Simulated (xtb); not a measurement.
Input for xtb (formaldehyde as a closed-shell singlet, held at the pyramidal geometry of its triplet state, not at the planar ground-state minimum):
```
$ xtb mol.xyz --gfn 1 --chrg 0 --uhf 0 --json

# file mol.xyz
4

C     -0.53139059     0.09875113     0.20377579
O      0.67582481    -0.13093537    -0.13337683
H     -1.28481427    -0.64171074    -0.11474272
H     -0.93344069     1.09668689    -0.04089743
```

Question: What dipole moment does xtb 6.7.1 with GFN1-xTB give?

Answer: 3.60 D

Question: What Mulliken partial charges in atom order does GFN1-xTB give?

Answer: C1 0.36, O2 -0.45, H3 0.04, H4 0.04

Question: What is the computed total energy (GFN1-xTB)?

Answer: -7.8156 Eh

Question: Give the HOMO-LUMO gap at the level GFN1-xTB.

Answer: 2.95 eV
